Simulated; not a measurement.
Input file for the program: R-RI-MP2/aug-cc-pV(Q+d)Z on SiF4 (SMILES F[Si](F)(F)F) with ghost functions, monomers drawn apart or pushed together. Files ending in .json are basis or fitting sets from the Basis Set Exchange.

Input:
```yaml
crystal:
  periodic: [false, false, false]
  atoms:
    - {symbol: F, position_ang: [-0.37351400, 1.47693048, 4.72632470]}
    - {symbol: Si, position_ang: [-0.04507444, -0.04174809, 4.92090998]}
    - {symbol: F, position_ang: [-1.31836457, -0.91363332, 4.65471769]}
    - {symbol: F, position_ang: [1.10328731, -0.46648617, 3.93681943]}
    - {symbol: F, position_ang: [0.44055149, -0.27781241, 6.39344458]}
basis:
  gaussian:
    orbitals: aug-cc-pV_Q+d_Z.json
    fitting: {mean_field: def2-universal-JKFIT, correlation: aug-cc-pVQZ-RIFIT.json}
    ghost_atoms:
      - {symbol: O, position_ang: [0.86698584, -0.27905425, -0.66582728]}
      - {symbol: C, position_ang: [0.03998839, 0.04391521, 0.07756955]}
      - {symbol: O, position_ang: [-0.79157941, 0.36871643, 0.81991630]}
magnetization: {spin_polarized: false}
correlation: {method: mp2, electrons: outside_noble_gas}
scf: {lower_state_search: off}
```

The log:

```
WARN dft: RAYON_NUM_THREADS=6 ignored (pool sized by the plan → 6); use --threads N
Functional definition: HF
these checks for a lower state are left out or cut short: stability, starts, cluster_reference, orbital_swaps, neighbouring_geometries, increment
integrals: 1.59 GiB planned
665 factors; integrals over basis functions are off by at most 1.4e0 eV
mean field: 2.48 GiB planned
mean field evaluation 1: about -18696.7710 eV, gradient 4.6e1 eV
mean field evaluation 2: about -18698.8144 eV, gradient 2.8e1 eV
mean field evaluation 4: about -18699.7446 eV, gradient 3.6e-1 eV
mean field -18699.74391936 eV, -687.2029138946 hartree, gradient 1.4e-6 eV, S^2 0.000000; 0 other end points of the search recorded, 0 dependent functions left out
9 core orbitals not correlated
1370 factors; their error is unknown
reference -18699.74391936 eV, -687.2029138946 hartree; 16, 16 occupied and 624, 624 virtual orbitals, 1370 factors
second order -33.44045400 eV of doubles, -0.00000000 eV of singles
Total energy: -18733.18437336 eV, -688.4318279124 hartree
Checks for a lower state left out: stability, starts, cluster_reference, orbital_swaps, neighbouring_geometries, increment
```

Self-consistency was reached.

Cost: roughly 26 core-seconds.
